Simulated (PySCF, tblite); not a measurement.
# C2H5NO: deprotonation, part 2 of 3

tblite 0.8.0 and PySCF 2.14.0. Atoms count from 0.

### 13 Single point (C₂H₄NO−, C/N=C\[O-], multiplicity 1): wB97X-D3(BJ)/ma-def2-TZVP

Geometry: PBE0-D3(BJ)/ma-def2-SVP.

The job: settings as JSON, then the geometry in Å.

```
{"job": {"kind": "sp", "xc": "wB97X", "basis": "ma-def2-TZVP", "d3": "d3bj", "grid": 2}, "charge": -1, "multiplicity": 1}
C     -1.042853    -0.002119     0.148880
N      0.239188    -0.538823    -0.218641
C      1.257357     0.285784    -0.092339
O      1.309925     1.482019     0.294654
H     -0.988880     1.012194     0.594586
H     -1.559352    -0.664173     0.875812
H     -1.725486     0.061048    -0.726832
H      2.228318    -0.201984    -0.391278
```

Log:

```text
coarse grid: 6800 points
cycle   1  E = -208.6120922908  dE =  4.463e-01  |g| = 8.717e-01  |ddm| = 2.002e+00
cycle   2  E = -208.5364118233  dE =  7.568e-02  |g| = 1.157e+00  |ddm| = 2.129e+00
cycle   3  E = -208.7677972230  dE = -2.314e-01  |g| = 1.214e-01  |ddm| = 1.526e+00
cycle   4  E = -208.7701530798  dE = -2.356e-03  |g| = 6.216e-02  |ddm| = 1.149e-01
cycle   5  E = -208.7709496566  dE = -7.966e-04  |g| = 7.393e-03  |ddm| = 7.551e-02
cycle   6  E = -208.7709747704  dE = -2.511e-05  |g| = 2.564e-03  |ddm| = 2.934e-02
cycle   7  E = -208.7709782849  dE = -3.515e-06  |g| = 9.974e-04  |ddm| = 9.675e-03
final grid: 66104 points
cycle   8  E = -208.7635821809  dE = -2.517e-05  |g| = 3.922e-03  |ddm| = 2.474e-02
cycle   9  E = -208.7635809180  dE =  1.263e-06  |g| = 4.879e-03  |ddm| = 4.843e-03
cycle  10  E = -208.7635849056  dE = -3.988e-06  |g| = 4.729e-04  |ddm| = 3.194e-03
cycle  11  E = -208.7635849589  dE = -5.333e-08  |g| = 2.505e-04  |ddm| = 6.463e-04
cycle  12  E = -208.7635849748  dE = -1.588e-08  |g| = 5.233e-05  |ddm| = 3.674e-04
cycle  13  E = -208.7635849765  dE = -1.659e-09  |g| = 3.236e-05  |ddm| = 1.916e-04
converged SCF energy = -208.7635849765
```

Wall time 4.2 s (1 thread of Arm Neoverse V1, shared host); peak memory 0.58 GiB.

### 14 Single point (C2H5NO): wB97X-D3(BJ)/ma-def2-TZVP in tetrahydrofuran

Geometry: PBE0-D3(BJ)/ma-def2-SVP.

The job: settings as JSON, then the geometry in Å.

```
{"job": {"kind": "sp", "xc": "wB97X", "basis": "ma-def2-TZVP", "d3": "d3bj", "grid": 2, "solvent": "tetrahydrofuran"}, "charge": 0, "multiplicity": 1}
C     -1.107113    -0.000432     0.120739
N      0.217323    -0.463312    -0.208417
C      1.330042     0.292873    -0.045638
O      1.352634     1.426325     0.381430
H     -1.019104     1.024956     0.501855
H     -1.570917    -0.626263     0.899326
H     -1.762429     0.008660    -0.764328
H      0.338186    -1.398821    -0.574157
H      2.254882    -0.248563    -0.354481
```

Log:

```text
final grid: 71480 points
cycle   1  E = -209.3677914104  dE = -1.459e-03  |g| = 4.091e-02  |ddm| = 2.100e-01
cycle   2  E = -209.3677795932  dE =  1.182e-05  |g| = 4.892e-02  |ddm| = 5.473e-02
cycle   3  E = -209.3681824073  dE = -4.028e-04  |g| = 4.736e-03  |ddm| = 2.652e-02
cycle   4  E = -209.3681971769  dE = -1.477e-05  |g| = 1.664e-03  |ddm| = 1.361e-02
cycle   5  E = -209.3681988441  dE = -1.667e-06  |g| = 6.235e-04  |ddm| = 3.652e-03
cycle   6  E = -209.3681990099  dE = -1.658e-07  |g| = 1.972e-04  |ddm| = 1.080e-03
cycle   7  E = -209.3681990333  dE = -2.337e-08  |g| = 9.651e-05  |ddm| = 6.510e-04
cycle   8  E = -209.3681990365  dE = -3.241e-09  |g| = 1.410e-05  |ddm| = 2.318e-04
converged SCF energy = -209.3681990365
```

Wall time 4.9 s (1 thread of Arm Neoverse V1, shared host); peak memory 0.63 GiB.

### 15 Single point (C2H4NO−, C/N=C\[O-], multiplicity 1): wB97X-D3(BJ)/ma-def2-TZVP in tetrahydrofuran

Geometry: PBE0-D3(BJ)/ma-def2-SVP.

The job: settings as JSON, then the geometry in Å.

```
{"job": {"kind": "sp", "xc": "wB97X", "basis": "ma-def2-TZVP", "d3": "d3bj", "grid": 2, "solvent": "tetrahydrofuran"}, "charge": -1, "multiplicity": 1}
C     -1.042853    -0.002119     0.148880
N      0.239188    -0.538823    -0.218641
C      1.257357     0.285784    -0.092339
O      1.309925     1.482019     0.294654
H     -0.988880     1.012194     0.594586
H     -1.559352    -0.664173     0.875812
H     -1.725486     0.061048    -0.726832
H      2.228318    -0.201984    -0.391278
```

Log:

```text
final grid: 66104 points
cycle   1  E = -208.8519404869  dE = -1.805e-03  |g| = 2.676e-02  |ddm| = 2.749e-01
cycle   2  E = -208.8521171663  dE = -1.767e-04  |g| = 2.256e-02  |ddm| = 8.197e-02
cycle   3  E = -208.8522129383  dE = -9.577e-05  |g| = 4.922e-03  |ddm| = 2.094e-02
cycle   4  E = -208.8522253130  dE = -1.237e-05  |g| = 2.758e-03  |ddm| = 1.992e-02
cycle   5  E = -208.8522277986  dE = -2.486e-06  |g| = 8.743e-04  |ddm| = 6.334e-03
cycle   6  E = -208.8522280264  dE = -2.277e-07  |g| = 2.592e-04  |ddm| = 1.400e-03
cycle   7  E = -208.8522280713  dE = -4.494e-08  |g| = 8.072e-05  |ddm| = 8.333e-04
cycle   8  E = -208.8522280754  dE = -4.031e-09  |g| = 1.782e-05  |ddm| = 3.237e-04
converged SCF energy = -208.8522280754
```

It took 4.2 s on 1 thread of Arm Neoverse V1, shared host; peak memory 0.62 GiB.

### 16 Single point (C₂H₅NO): wB97X-D3(BJ)/ma-def2-TZVP in dichloromethane

Geometry: PBE0-D3(BJ)/ma-def2-SVP.

The job: settings as JSON, then the geometry in Å.

```
{"job": {"kind": "sp", "xc": "wB97X", "basis": "ma-def2-TZVP", "d3": "d3bj", "grid": 2, "solvent": "dichloromethane"}, "charge": 0, "multiplicity": 1}
C     -1.107113    -0.000432     0.120739
N      0.217323    -0.463312    -0.208417
C      1.330042     0.292873    -0.045638
O      1.352634     1.426325     0.381430
H     -1.019104     1.024956     0.501855
H     -1.570917    -0.626263     0.899326
H     -1.762429     0.008660    -0.764328
H      0.338186    -1.398821    -0.574157
H      2.254882    -0.248563    -0.354481
```

Log:

```text
final grid: 71480 points
cycle   1  E = -209.3682167266  dE = -1.574e-03  |g| = 4.219e-02  |ddm| = 2.169e-01
cycle   2  E = -209.3682129222  dE =  3.804e-06  |g| = 5.019e-02  |ddm| = 5.744e-02
cycle   3  E = -209.3686374041  dE = -4.245e-04  |g| = 5.001e-03  |ddm| = 2.727e-02
cycle   4  E = -209.3686540335  dE = -1.663e-05  |g| = 1.729e-03  |ddm| = 1.466e-02
cycle   5  E = -209.3686558392  dE = -1.806e-06  |g| = 6.490e-04  |ddm| = 3.821e-03
cycle   6  E = -209.3686560194  dE = -1.803e-07  |g| = 2.061e-04  |ddm| = 1.122e-03
cycle   7  E = -209.3686560452  dE = -2.577e-08  |g| = 1.005e-04  |ddm| = 6.805e-04
cycle   8  E = -209.3686560487  dE = -3.539e-09  |g| = 1.475e-05  |ddm| = 2.412e-04
converged SCF energy = -209.3686560487
```

It took 5 s on 1 thread of Arm Neoverse V1, shared host; peak memory 0.63 GiB.

### 17 Single point (C₂H₄NO−, C/N=C\[O-], multiplicity 1): wB97X-D3(BJ)/ma-def2-TZVP in dichloromethane

Geometry: PBE0-D3(BJ)/ma-def2-SVP.

The job: settings as JSON, then the geometry in Å.

```
{"job": {"kind": "sp", "xc": "wB97X", "basis": "ma-def2-TZVP", "d3": "d3bj", "grid": 2, "solvent": "dichloromethane"}, "charge": -1, "multiplicity": 1}
C     -1.042853    -0.002119     0.148880
N      0.239188    -0.538823    -0.218641
C      1.257357     0.285784    -0.092339
O      1.309925     1.482019     0.294654
H     -0.988880     1.012194     0.594586
H     -1.559352    -0.664173     0.875812
H     -1.725486     0.061048    -0.726832
H      2.228318    -0.201984    -0.391278
```

Log:

```text
final grid: 66104 points
cycle   1  E = -208.8544070046  dE = -1.925e-03  |g| = 2.758e-02  |ddm| = 2.825e-01
cycle   2  E = -208.8545980222  dE = -1.910e-04  |g| = 2.318e-02  |ddm| = 8.492e-02
cycle   3  E = -208.8546995597  dE = -1.015e-04  |g| = 5.110e-03  |ddm| = 2.160e-02
cycle   4  E = -208.8547131316  dE = -1.357e-05  |g| = 2.846e-03  |ddm| = 2.087e-02
cycle   5  E = -208.8547157835  dE = -2.652e-06  |g| = 9.033e-04  |ddm| = 6.521e-03
cycle   6  E = -208.8547160270  dE = -2.435e-07  |g| = 2.696e-04  |ddm| = 1.447e-03
cycle   7  E = -208.8547160753  dE = -4.829e-08  |g| = 8.356e-05  |ddm| = 8.639e-04
cycle   8  E = -208.8547160796  dE = -4.305e-09  |g| = 1.846e-05  |ddm| = 3.312e-04
converged SCF energy = -208.8547160796
```

Wall time 4.2 s (1 thread of Arm Neoverse V1, shared host); peak memory 0.62 GiB.

### 18 Geometry optimisation with GFN2-xTB

This step treats C2H4NO−, `[CH2-]NC=O`.

The job: settings as JSON, then the geometry in Å.

```
{"job": {"kind": "relax", "xc": "GFN2-xTB", "basis": "xTB"}, "charge": -1, "multiplicity": 1}
C     -1.090900    -0.006500     0.115500
N      0.206600    -0.454700    -0.231400
C      1.347500     0.285300    -0.042400
O      1.350100     1.440900     0.360800
H     -1.574100    -0.630100     0.910700
H     -1.773400     0.006900    -0.773100
H      0.338600    -1.393000    -0.585200
H      2.266300    -0.239500    -0.349500
```

Log:

```text
step      E/eV     max force
  0    -364.55821    3.062
  1    -364.71469    1.406
  2    -364.77404    0.816
  3    -364.81053    0.573
  4    -364.82020    0.323
  5    -364.82955    0.376
  6    -364.83626    0.433
  7    -364.84416    0.339
  8    -364.85121    0.251
  9    -364.85697    0.219
 10    -364.86120    0.220
 11    -364.86408    0.194
 12    -364.86612    0.138
 13    -364.86738    0.087
 14    -364.86790    0.061
 15    -364.86812    0.044
 16    -364.86824    0.032
 17    -364.86831    0.023
 18    -364.86833    0.011
 19    -364.86834    0.006
 20    -364.86349    0.720
 21    -364.88012    0.402
 22    -364.88811    0.209
 23    -364.88897    0.122
 24    -364.89026    0.126
 25    -364.89107    0.148
 26    -364.89235    0.184
 27    -364.89484    0.207
 28    -364.89935    0.268
 29    -364.91169    0.421
 30    -364.90362    1.052
 31    -364.93421    0.451
 32    -364.95144    0.426
 33    -364.98602    0.855
 34    -365.01110    0.337
 35    -365.02784    0.495
 36    -365.04302    0.424
 37    -365.08557    0.710
 38    -365.10102    1.353
 39    -365.13087    0.732
 40    -365.15245    0.606
 41    -365.17218    0.387
 42    -365.18702    0.422
 43    -365.19468    0.338
 44    -365.20617    0.307
 45    -365.21045    0.184
 46    -365.21459    0.184
 47    -365.21901    0.144
 48    -365.22108    0.113
 49    -365.22195    0.078
 50    -365.22260    0.095
 51    -365.22360    0.076
 52    -365.22464    0.080
 53    -365.22529    0.066
 54    -365.22568    0.061
 55    -365.22599    0.052
 56    -365.22631    0.046
 57    -365.22663    0.038
 58    -365.22688    0.034
 59    -365.22701    0.032
 60    -365.22708    0.024
 61    -365.22712    0.021
 62    -365.22715    0.015
 63    -365.22719    0.015
 64    -365.22721    0.012
 65    -365.22723    0.009
```

Relaxation path: (not every step is listed)

| step | energy from step 0 (eV) | largest force (eV/Å) |
| --- | --- | --- |
| 0 | 0.0000 | 3.0615 |
| 1 | -0.1565 | 1.4063 |
| 2 | -0.2158 | 0.8161 |
| 3 | -0.2523 | 0.5727 |
| 4 | -0.2620 | 0.3235 |
| 5 | -0.2713 | 0.3755 |
| 6 | -0.2781 | 0.4329 |
| 7 | -0.2860 | 0.3390 |
| 8 | -0.2930 | 0.2510 |
| 13 | -0.3092 | 0.0866 |
| 18 | -0.3101 | 0.0112 |
| 23 | -0.3308 | 0.1218 |
| 28 | -0.3411 | 0.2681 |
| 33 | -0.4278 | 0.8552 |
| 38 | -0.5428 | 1.3529 |
| 43 | -0.6365 | 0.3383 |
| 48 | -0.6629 | 0.1130 |
| 53 | -0.6671 | 0.0655 |
| 58 | -0.6687 | 0.0343 |
| 60 | -0.6689 | 0.0243 |
| 61 | -0.6689 | 0.0209 |
| 62 | -0.6689 | 0.0154 |
| 63 | -0.6690 | 0.0152 |
| 64 | -0.6690 | 0.0119 |
| 65 | -0.6690 | 0.0090 |

Distances of close pairs at the start and the end, largest changes first:

| bond | before (Å) | after (Å) | change (Å) |
| --- | --- | --- | --- |
| N1–C2 | 1.373 | 1.326 | -0.047 |
| C2–H7 | 1.102 | 1.130 | +0.029 |
| C0–N1 | 1.416 | 1.438 | +0.022 |
| C2–O3 | 1.224 | 1.245 | +0.021 |
| C0–H5 | 1.121 | 1.100 | -0.020 |
| C0–H4 | 1.120 | 1.115 | -0.005 |
| N1–H6 | 1.011 | 1.013 | +0.001 |

The next job starts from the end point, and lists it.

### 19 Vibrational analysis with GFN2-xTB

The job: settings as JSON, then the geometry in Å.

```
{"job": {"kind": "ir", "xc": "GFN2-xTB", "basis": "xTB"}, "charge": -1, "multiplicity": 1}
C     -1.157516    -0.281119     0.302340
N      0.217385    -0.532574    -0.035420
C      1.238074     0.298048    -0.200383
O      1.238996     1.538634    -0.307721
H     -1.776212    -0.949648    -0.341381
H     -1.392470     0.758041     0.027763
H      0.464093    -1.512041     0.040069
H      2.221633    -0.258637    -0.220316
```

Log:

```text
mode    cm-1     km/mol
  1     243.1      7.94
  2     285.2     20.07
  3     348.0      9.49
  4     633.4     30.94
  5     707.6     60.76
  6     769.9     60.44
  7     910.1    323.92
  8    1005.8     72.70
  9    1170.9      2.39
 10    1229.7     70.10
 11    1409.8     10.82
 12    1436.3     71.85
 13    1497.4     44.23
 14    1725.1    566.69
 15    2451.7    609.27
 16    2645.6    631.96
 17    2848.9    244.87
 18    3361.0     47.43
ZPE 147.616  H(298)-E 162.207  G(298)-E 77.899 kJ/mol  S 282.77 J/(mol K)
```

The strongest bands and the atoms that carry them (share of the mass-weighted mode):

| cm⁻¹ | km/mol | atoms |
| --- | --- | --- |
| 910 | 323.9 | C0 50 %, H5 15 %, N1 13 % |
| 1006 | 72.7 | H4 32 %, C2 16 %, C0 14 %, H5 13 % |
| 1230 | 70.1 | H6 29 %, N1 18 %, O3 17 %, C2 15 % |
| 1436 | 71.8 | H7 61 %, N1 15 % |
| 1725 | 566.7 | C2 64 %, O3 18 %, N1 15 % |
| 2452 | 609.3 | H7 95 % |
| 2646 | 632.0 | H4 93 % |
| 2849 | 244.9 | H5 93 % |

### 20 Relaxing the molecule at PBE0-D3(BJ)/ma-def2-SVP

This step treats C₂H₄NO−, `[CH2-]NC=O`.

Settings changed since step 19:

```diff
@@ -1,2 +1,2 @@
-{"job": {"kind": "ir", "xc": "GFN2-xTB", "basis": "xTB"}, "charge": -1, "multiplicity": 1}
+{"job": {"xc": "PBE0", "basis": "ma-def2-SVP", "d3": "d3bj", "grid": 1, "kind": "geom"}, "charge": -1, "multiplicity": 1}
 C     -1.157516    -0.281119     0.302340
```

Log:

```text
step   0  E = -208.17711522  max force = 0.017281
step   1  E = -208.17305800  max force = 0.027053
step   2  E = -208.17691240  max force = 0.007536
step   3  E = -208.17808973  max force = 0.003705
step   4  E = -208.17830083  max force = 0.001929
step   5  E = -208.17833507  max force = 0.000618
step   6  E = -208.17833893  max force = 0.000119
optimisation converged
```

It took 14 s on 1 thread of Arm Neoverse V1, shared host.

Step by step: (the energy doesn't fall at every step)

| step | energy from step 0 (eV) | largest force component (eV/Å) |
| --- | --- | --- |
| 0 | 0.0000 | 0.8886 |
| 1 | 0.1104 | 1.3911 |
| 2 | 0.0055 | 0.3875 |
| 3 | -0.0265 | 0.1905 |
| 4 | -0.0323 | 0.0992 |
| 5 | -0.0332 | 0.0318 |
| 6 | -0.0333 | 0.0061 |

Distances of close pairs at the start and the end, largest changes first:

| bond | before (Å) | after (Å) | change (Å) |
| --- | --- | --- | --- |
| N1–C2 | 1.326 | 1.337 | +0.010 |
| C2–H7 | 1.130 | 1.124 | -0.006 |
| C0–H4 | 1.115 | 1.110 | -0.006 |
| C2–O3 | 1.245 | 1.240 | -0.006 |
| C0–N1 | 1.438 | 1.441 | +0.003 |
| C0–H5 | 1.100 | 1.101 | +0.001 |
| N1–H6 | 1.013 | 1.013 | +0.000 |

The next job starts from the end point, and lists it.

| at the end point | value |
| --- | --- |
| point group (found at 0.08 Å tolerance) | C1 |
| rotational constants (GHz, main isotopes) | 22.821, 5.995, 4.809 |

### 21 Harmonic vibrations (C₂H₄NO−, [CH2-]NC=O, multiplicity 1): PBE0-D3(BJ)/ma-def2-SVP

The job: settings as JSON, then the geometry in Å.

```
{"job": {"xc": "PBE0", "basis": "ma-def2-SVP", "d3": "d3bj", "grid": 2, "kind": "hessian"}, "charge": -1, "multiplicity": 1}
C     -1.167726     0.016210    -0.471625
N      0.258386    -0.184734    -0.529684
C      1.135131    -0.412377     0.453033
O      0.930170    -0.365048     1.674723
H     -1.425743     0.932084    -1.042656
H     -1.454733     0.153463     0.582186
H      0.638320    -0.372921    -1.450088
H      2.143702    -0.697947     0.047623
```

Log:

```text
coarse grid: 6800 points
cycle   1  E = -207.9732448661  dE =  5.199e-01  |g| = 8.482e-01  |ddm| = 3.042e+00
cycle   2  E = -207.0439877624  dE =  9.293e-01  |g| = 2.169e+00  |ddm| = 2.333e+01
cycle   3  E = -208.1152630660  dE = -1.071e+00  |g| = 3.280e-01  |ddm| = 2.253e+01
cycle   4  E = -208.1357294254  dE = -2.047e-02  |g| = 2.073e-01  |ddm| = 8.103e-01
cycle   5  E = -208.1469257279  dE = -1.120e-02  |g| = 2.522e-02  |ddm| = 3.003e-01
cycle   6  E = -208.1470492411  dE = -1.235e-04  |g| = 1.341e-02  |ddm| = 6.540e-02
cycle   7  E = -208.1470886360  dE = -3.939e-05  |g| = 1.990e-03  |ddm| = 2.162e-02
cycle   8  E = -208.1470895639  dE = -9.279e-07  |g| = 8.756e-04  |ddm| = 9.720e-03
final grid: 66104 points
cycle   9  E = -208.1783283568  dE =  1.230e-06  |g| = 1.089e-02  |ddm| = 2.992e-02
cycle  10  E = -208.1782388192  dE =  8.954e-05  |g| = 2.306e-02  |ddm| = 4.369e-02
cycle  11  E = -208.1783529854  dE = -1.142e-04  |g| = 2.086e-03  |ddm| = 3.650e-02
cycle  12  E = -208.1783541576  dE = -1.172e-06  |g| = 1.494e-04  |ddm| = 4.081e-03
cycle  13  E = -208.1783541602  dE = -2.592e-09  |g| = 1.053e-04  |ddm| = 3.341e-04
cycle  14  E = -208.1783541630  dE = -2.713e-09  |g| = 3.536e-05  |ddm| = 1.942e-04
cycle  15  E = -208.1783541633  dE = -3.394e-10  |g| = 7.073e-06  |ddm| = 7.846e-05
cycle  16  E = -208.1783541633  dE = -1.091e-11  |g| = 2.498e-06  |ddm| = 1.764e-05
converged SCF energy = -208.1783541633

mode    cm-1
  1     210.7
  2     279.6
  3     425.1
  4     647.9
  5     777.7
  6     795.0
  7     885.2
  8     986.6
  9    1191.9
 10    1248.4
 11    1399.7
 12    1430.3
 13    1521.1
 14    1753.1
 15    2855.6
 16    2983.2
 17    3136.8
 18    3625.0
ZPE 156.430  H(298)-E 170.871  G(298)-E 86.704 kJ/mol  S 282.30 J/(mol K)
```

Run time: 57 s. Hardware: 1 thread of Arm Neoverse V1, shared host; peak memory 1.4 GiB.

Zero-point energy 156.43 kJ/mol (xTB gave 147.62).

### 22 Single point (C₂H₄NO−, [CH2-]NC=O, multiplicity 1): wB97X-D3(BJ)/ma-def2-TZVP

Geometry: PBE0-D3(BJ)/ma-def2-SVP.

Settings changed since step 21:

```diff
@@ -1,2 +1,2 @@
-{"job": {"xc": "PBE0", "basis": "ma-def2-SVP", "d3": "d3bj", "grid": 2, "kind": "hessian"}, "charge": -1, "multiplicity": 1}
+{"job": {"kind": "sp", "xc": "wB97X", "basis": "ma-def2-TZVP", "d3": "d3bj", "grid": 2}, "charge": -1, "multiplicity": 1}
 C     -1.167726     0.016210    -0.471625
```

Log:

```text
coarse grid: 6800 points
cycle   1  E = -208.5299231852  dE =  5.834e-01  |g| = 8.987e-01  |ddm| = 2.058e+00
cycle   2  E = -208.3992411505  dE =  1.307e-01  |g| = 1.305e+00  |ddm| = 2.519e+00
cycle   3  E = -208.7054032187  dE = -3.062e-01  |g| = 1.182e-01  |ddm| = 1.787e+00
cycle   4  E = -208.7081864925  dE = -2.783e-03  |g| = 6.248e-02  |ddm| = 1.423e-01
cycle   5  E = -208.7092466723  dE = -1.060e-03  |g| = 1.152e-02  |ddm| = 9.242e-02
cycle   6  E = -208.7093666679  dE = -1.200e-04  |g| = 6.933e-03  |ddm| = 5.576e-02
cycle   7  E = -208.7094074989  dE = -4.083e-05  |g| = 2.390e-03  |ddm| = 3.796e-02
cycle   8  E = -208.7094250317  dE = -1.753e-05  |g| = 1.133e-03  |ddm| = 4.492e-02
cycle   9  E = -208.7094279266  dE = -2.895e-06  |g| = 5.272e-04  |ddm| = 2.393e-02
final grid: 66104 points
cycle  10  E = -208.7018248869  dE = -2.702e-05  |g| = 4.424e-03  |ddm| = 2.834e-02
cycle  11  E = -208.7018228443  dE =  2.043e-06  |g| = 5.824e-03  |ddm| = 9.650e-03
cycle  12  E = -208.7018287413  dE = -5.897e-06  |g| = 3.976e-04  |ddm| = 4.222e-03
cycle  13  E = -208.7018288490  dE = -1.077e-07  |g| = 2.580e-04  |ddm| = 3.597e-03
cycle  14  E = -208.7018288909  dE = -4.197e-08  |g| = 8.482e-05  |ddm| = 1.960e-03
cycle  15  E = -208.7018289157  dE = -2.480e-08  |g| = 3.758e-05  |ddm| = 2.574e-03
cycle  16  E = -208.7018289212  dE = -5.438e-09  |g| = 2.077e-05  |ddm| = 1.208e-03
converged SCF energy = -208.7018289212
```

Wall time 4.8 s (1 thread of Arm Neoverse V1, shared host); peak memory 0.6 GiB.

### 23 Single point (C₂H₄NO radical): wB97X-D3(BJ)/ma-def2-TZVP

Geometry: PBE0-D3(BJ)/ma-def2-SVP, that of another charge or spin state.

Settings changed since step 22:

```diff
@@ -1,2 +1,2 @@
-{"job": {"kind": "sp", "xc": "wB97X", "basis": "ma-def2-TZVP", "d3": "d3bj", "grid": 2}, "charge": -1, "multiplicity": 1}
+{"job": {"kind": "sp", "xc": "wB97X", "basis": "ma-def2-TZVP", "d3": "d3bj", "grid": 2}, "charge": 0, "multiplicity": 2}
 C     -1.167726     0.016210    -0.471625
```

Log:

```text
final grid: 66104 points
cycle   1  E = -208.6507912320  dE = -3.293e-02  |g| = 2.122e-01  |ddm| = 4.631e-01
cycle   2  E = -208.6605810270  dE = -9.790e-03  |g| = 1.610e-01  |ddm| = 2.328e-01
cycle   3  E = -208.6727338616  dE = -1.215e-02  |g| = 3.179e-02  |ddm| = 1.151e-01
cycle   4  E = -208.6731756603  dE = -4.418e-04  |g| = 1.078e-02  |ddm| = 2.391e-02
cycle   5  E = -208.6733462854  dE = -1.706e-04  |g| = 5.566e-03  |ddm| = 1.901e-02
cycle   6  E = -208.6733909522  dE = -4.467e-05  |g| = 1.789e-03  |ddm| = 9.987e-03
cycle   7  E = -208.6733985931  dE = -7.641e-06  |g| = 7.904e-04  |ddm| = 4.459e-03
cycle   8  E = -208.6733997580  dE = -1.165e-06  |g| = 4.239e-04  |ddm| = 1.545e-03
cycle   9  E = -208.6734000573  dE = -2.992e-07  |g| = 1.292e-04  |ddm| = 9.171e-04
cycle  10  E = -208.6734001057  dE = -4.838e-08  |g| = 6.847e-05  |ddm| = 3.342e-04
cycle  11  E = -208.6734001219  dE = -1.628e-08  |g| = 2.901e-05  |ddm| = 2.324e-04
cycle  12  E = -208.6734001251  dE = -3.120e-09  |g| = 1.370e-05  |ddm| = 8.261e-05
converged SCF energy = -208.6734001251
```

It took 9.4 s on 1 thread of Arm Neoverse V1, shared host; peak memory 0.61 GiB.

### 24 Single point (C₂H₄NO−, [CH2-]NC=O, multiplicity 1): wB97X-D3(BJ)/ma-def2-TZVP in tetrahydrofuran

Geometry: PBE0-D3(BJ)/ma-def2-SVP.

Settings changed since step 23:

```diff
@@ -1,2 +1,2 @@
-{"job": {"kind": "sp", "xc": "wB97X", "basis": "ma-def2-TZVP", "d3": "d3bj", "grid": 2}, "charge": 0, "multiplicity": 2}
+{"job": {"kind": "sp", "xc": "wB97X", "basis": "ma-def2-TZVP", "d3": "d3bj", "grid": 2, "solvent": "tetrahydrofuran"}, "charge": -1, "multiplicity": 1}
 C     -1.167726     0.016210    -0.471625
```

Log:

```text
final grid: 66104 points
cycle   1  E = -208.7923727207  dE = -3.516e-03  |g| = 4.249e-02  |ddm| = 4.200e-01
cycle   2  E = -208.7927386167  dE = -3.659e-04  |g| = 3.951e-02  |ddm| = 1.254e-01
cycle   3  E = -208.7930461315  dE = -3.075e-04  |g| = 7.645e-03  |ddm| = 3.644e-02
cycle   4  E = -208.7930781595  dE = -3.203e-05  |g| = 4.623e-03  |ddm| = 3.357e-02
cycle   5  E = -208.7930878071  dE = -9.648e-06  |g| = 1.212e-03  |ddm| = 1.696e-02
cycle   6  E = -208.7930888423  dE = -1.035e-06  |g| = 5.694e-04  |ddm| = 4.191e-03
cycle   7  E = -208.7930891800  dE = -3.376e-07  |g| = 2.067e-04  |ddm| = 2.361e-03
cycle   8  E = -208.7930892741  dE = -9.411e-08  |g| = 9.265e-05  |ddm| = 1.445e-03
cycle   9  E = -208.7930892861  dE = -1.199e-08  |g| = 3.769e-05  |ddm| = 6.268e-04
cycle  10  E = -208.7930892884  dE = -2.331e-09  |g| = 1.573e-05  |ddm| = 3.632e-04
converged SCF energy = -208.7930892884
```

It took 5.1 s on 1 thread of Arm Neoverse V1, shared host; peak memory 0.62 GiB.

(Continued in part 3 of 3.)
